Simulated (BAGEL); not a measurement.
# UHF/3-21G (density fitting with qzvpp-jkfit) run of C2H4O− (SMILES C[CH][O-])

What is the vertical ionisation energy of C2H4O− at UHF/3-21G (density fitting with qzvpp-jkfit)? 

Program for the calculation: BAGEL 1.2.2.

3 further runs of the same task are left out: 1 that didn't finish, 2 set aside as unsound or not needed.

## (1) The molecule

C2H4O−: 7 atoms, total charge -1, spin state doublet. SMILES: `C[CH][O-]`. The coordinates come from a GFN2-xTB relaxation.

Bond lengths: C1–C2 1.519 Å, C2–O3 1.311 Å, C1–H4 1.115 Å, C1–H5 1.100 Å, C1–H6 1.093 Å, C2–H7 1.124 Å. Angles: C1–C2–O3 121.0°, C1–C2–H7 111.8°, O3–C2–H7 117.8°, C2–C1–H4 114.7°, C2–C1–H5 110.8°, C2–C1–H6 109.8°, H4–C1–H5 106.3°, H4–C1–H6 106.6°, H5–C1–H6 108.4°.

## (2) A single-point energy at UHF/3-21G (density fitting with qzvpp-jkfit)

hf.json reads:

```json
{ "bagel" : [

{
  "title" : "molecule",
  "basis" : "3-21g",
  "df_basis" : "qzvpp-jkfit",
  "angstrom" : true,
  "geometry" : [
    { "atom" : "C", "xyz" : [      -0.489130,       0.403130,      -0.073660 ] },
    { "atom" : "C", "xyz" : [       0.800230,      -0.385170,       0.075770 ] },
    { "atom" : "O", "xyz" : [       1.108100,      -0.966800,       1.209890 ] },
    { "atom" : "H", "xyz" : [      -1.398900,      -0.219570,      -0.239960 ] },
    { "atom" : "H", "xyz" : [      -0.427090,       1.093780,      -0.927220 ] },
    { "atom" : "H", "xyz" : [      -0.671930,       0.988150,       0.831200 ] },
    { "atom" : "H", "xyz" : [       1.078710,      -0.913510,      -0.876030 ] }
  ]
},

{
  "title" : "uhf",
  "charge" : -1,
  "nopen" : 1
},

{
  "title" : "print",
  "file" : "orbitals.molden",
  "orbitals" : true
}

]}
```

The run is started by

```
BAGEL_NUM_THREADS=1 BAGEL hf.json > hf.out
```

Standard output:

```text
* using 1 threads per process

  ===============================================================
  ===============================================================

  *** Geometry ***

  { "atom" : "C", "xyz" : [     -0.924322,      0.761805,     -0.139197 ] },
  { "atom" : "C", "xyz" : [      1.512216,     -0.727866,      0.143185 ] },
  { "atom" : "O", "xyz" : [      2.094006,     -1.826987,      2.286361 ] },
  { "atom" : "H", "xyz" : [     -2.643538,     -0.414927,     -0.453459 ] },
  { "atom" : "H", "xyz" : [     -0.807083,      2.066945,     -1.752192 ] },
  { "atom" : "H", "xyz" : [     -1.269764,      1.867333,      1.570740 ] },
  { "atom" : "H", "xyz" : [      2.038466,     -1.726284,     -1.655457 ] },

  Number of auxiliary basis functions:      299

  Since a DF basis is specified, we compute 2- and 3-index integrals:
    o Being stored without compression. Storage requirement is 0.003 GB

  Number of basis functions:       35
  Number of electrons      :       24

    * METHOD: MOLECULE                             0.06

  *** Open-shell HF ***

  === Nuclear Repulsion ===
    67.2693618176

      * DIIS with orbital gradients will be used.

  === UHF iteration (3-21g) ===
      0       -151.78724403          0.07519042           0.01
      1       -151.90474778          0.04470034           0.01
      2       -151.93652085          0.03065057           0.01
      3       -151.95908877          0.00257278           0.01
      4       -151.95993513          0.00146490           0.01
      5       -151.96048737          0.00113746           0.01
      6       -151.96094241          0.00053606           0.01
      7       -151.96106117          0.00021131           0.01
      8       -151.96107291          0.00006080           0.01
      9       -151.96107602          0.00002072           0.01
     10       -151.96107670          0.00001273           0.01
     11       -151.96107702          0.00000758           0.01
     12       -151.96107718          0.00000348           0.01
     13       -151.96107719          0.00000145           0.01
     14       -151.96107719          0.00000079           0.01
     15       -151.96107719          0.00000053           0.01
     16       -151.96107719          0.00000021           0.01
     17       -151.96107719          0.00000011           0.01
     18       -151.96107719          0.00000007           0.01
     19       -151.96107719          0.00000004           0.01
     20       -151.96107719          0.00000001           0.01
     21       -151.96107719          0.00000001           0.01
    * SCF iteration converged.

    * S^2 (UHF) is 0.7629

    * Permanent dipole moment:
           (    0.933776,    -0.627812,     0.614470) a.u.

    * METHOD: UHF                                  0.30

    * METHOD: PRINT                                0.00

  ===============================================================
```

It took 0.48 s on 1 thread of Arm Neoverse V1, shared host.

## (3) Singlet neutral C2H4O, same level

job.json reads:

```json
{ "bagel" : [

{
  "title" : "molecule",
  "basis" : "3-21g",
  "df_basis" : "qzvpp-jkfit",
  "angstrom" : true,
  "geometry" : [
    { "atom" : "C", "xyz" : [      -0.489130,       0.403130,      -0.073660 ] },
    { "atom" : "C", "xyz" : [       0.800230,      -0.385170,       0.075770 ] },
    { "atom" : "O", "xyz" : [       1.108100,      -0.966800,       1.209890 ] },
    { "atom" : "H", "xyz" : [      -1.398900,      -0.219570,      -0.239960 ] },
    { "atom" : "H", "xyz" : [      -0.427090,       1.093780,      -0.927220 ] },
    { "atom" : "H", "xyz" : [      -0.671930,       0.988150,       0.831200 ] },
    { "atom" : "H", "xyz" : [       1.078710,      -0.913510,      -0.876030 ] }
  ]
},

{ "title" : "hf" },

{ "title" : "print", "file" : "orbitals.molden", "orbitals" : true }

]}
```

The run is started by

```
BAGEL_NUM_THREADS=1 BAGEL job.json > job.out
```

Standard output:

```text
* using 1 threads per process

  ===============================================================
  ===============================================================

  *** Geometry ***

  { "atom" : "C", "xyz" : [     -0.924322,      0.761805,     -0.139197 ] },
  { "atom" : "C", "xyz" : [      1.512216,     -0.727866,      0.143185 ] },
  { "atom" : "O", "xyz" : [      2.094006,     -1.826987,      2.286361 ] },
  { "atom" : "H", "xyz" : [     -2.643538,     -0.414927,     -0.453459 ] },
  { "atom" : "H", "xyz" : [     -0.807083,      2.066945,     -1.752192 ] },
  { "atom" : "H", "xyz" : [     -1.269764,      1.867333,      1.570740 ] },
  { "atom" : "H", "xyz" : [      2.038466,     -1.726284,     -1.655457 ] },

  Number of auxiliary basis functions:      299

  Since a DF basis is specified, we compute 2- and 3-index integrals:
    o Being stored without compression. Storage requirement is 0.003 GB

  Number of basis functions:       35
  Number of electrons      :       24

    * METHOD: MOLECULE                             0.06

  *** RHF ***

  === Nuclear Repulsion ===
    67.2693618176

      * DIIS with orbital gradients will be used.

  === RHF iteration (3-21g) ===
      0       -151.85486870          0.03964706           0.01
      1       -151.90265714          0.03790827           0.00
      2       -152.01846747          0.00327176           0.00
      3       -152.02088504          0.00139183           0.00
      4       -152.02137779          0.00062053           0.00
      5       -152.02153819          0.00023766           0.00
      6       -152.02155194          0.00006900           0.00
      7       -152.02155326          0.00002284           0.00
      8       -152.02155341          0.00001329           0.00
      9       -152.02155348          0.00000709           0.00
     10       -152.02155350          0.00000439           0.00
     11       -152.02155352          0.00000182           0.00
     12       -152.02155352          0.00000075           0.00
     13       -152.02155352          0.00000028           0.00
     14       -152.02155352          0.00000011           0.00
     15       -152.02155352          0.00000007           0.00
     16       -152.02155352          0.00000004           0.00
     17       -152.02155352          0.00000002           0.00
     18       -152.02155352          0.00000001           0.01
     19       -152.02155352          0.00000001           0.01
    * SCF iteration converged.

    * Permanent dipole moment:
           (    0.569655,    -0.512244,     1.011377) a.u.

    * METHOD: HF                                   0.14

    * METHOD: PRINT                                0.00

  ===============================================================
```

It took 0.32 s on 1 thread of Arm Neoverse V1, shared host.

## (4) What came out

At UHF/3-21G (density fitting with qzvpp-jkfit):

| quantity | value |
| --- | --- |
| doublet C2H4O−: total energy | -151.96108 Eh |
| doublet C2H4O−: ⟨S²⟩ | 0.763 |
| singlet neutral C2H4O: total energy | -152.02155 Eh |
| singlet neutral C2H4O: dipole moment | 3.22 D |
| singlet neutral C2H4O: HOMO energy | -11.58 eV |
| singlet neutral C2H4O: LUMO energy | 2.91 eV |
| singlet neutral C2H4O: HOMO–LUMO gap | 14.50 eV |
| vertical detachment energy (to the singlet neutral) | -1.646 eV |

What this shows: The species is unbound against losing an electron at this level, by 1.65 eV (−38 kcal/mol); missing correlation or diffuse functions can give that sign where the real anion is bound. 
